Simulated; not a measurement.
## Strength of the C–H bond: SiH3(CH3) → SiH3(CH2) + H

Species: SiH3(CH3) (methylsilane), singlet; SiH3(CH2), doublet; H atom, doublet. 

Shapes, held fixed at every level: PBE0-D4/def2-TZVP. Programs: an electronic-structure code. The zero-point and thermal change to 298 K, harmonic and unscaled (PBE0-D4/def2-TZVP), is -29.7 kJ/mol.

```tsv
level	kind	ΔH(298 K) (kJ/mol)	less CCSD(T)/CBS estimate	core time (sum over the molecules)
r2SCAN-D4/def2-TZVPP	meta-GGA	+404.9	-21.7	14 s
wB97X-V/def2-TZVPP	range-separated hybrid	+422.9	-3.7	20 s
MP2/def2-SVP	perturbation theory	+409.0	-17.6	–
CCSD(T)/def2-SVP	coupled cluster or CI	+411.0	-15.6	3.6 s
CCSD(T)/def2-TZVPP	coupled cluster or CI	+419.7	-6.9	65 s
CCSD/def2-TZVPP	coupled cluster or CI	+415.3	-11.3	–
CCSD(T)/CBS estimate	coupled cluster or CI	+426.6	0.0	95 s
```

The highest level, CCSD(T)/CBS estimate, gives ΔH(298 K) = +426.6 kJ/mol; the levels span +404.9 to +426.6. The column of differences is taken from that level and isn't an error. No measured value is set beside it here. Open shells run unrestricted unless RO is named. The CBS estimate extrapolates MP2 from def2-TZVPP and def2-QZVPP and adds CCSD(T) − MP2 in the triple-zeta set, cores frozen. Core time is wall time times threads, on shared x86 and Arm servers, and rough.

Run times: 14 of the runs behind this (inputs of 7 to 11 atoms) needed 0.35 s to 7 min of wall time each (median 5.6 s), on 2 to 4 threads of Arm Neoverse V2 or Intel Xeon Platinum 8488C (where recorded). Some hosts were shared, so the times are rough. The program was a development build.
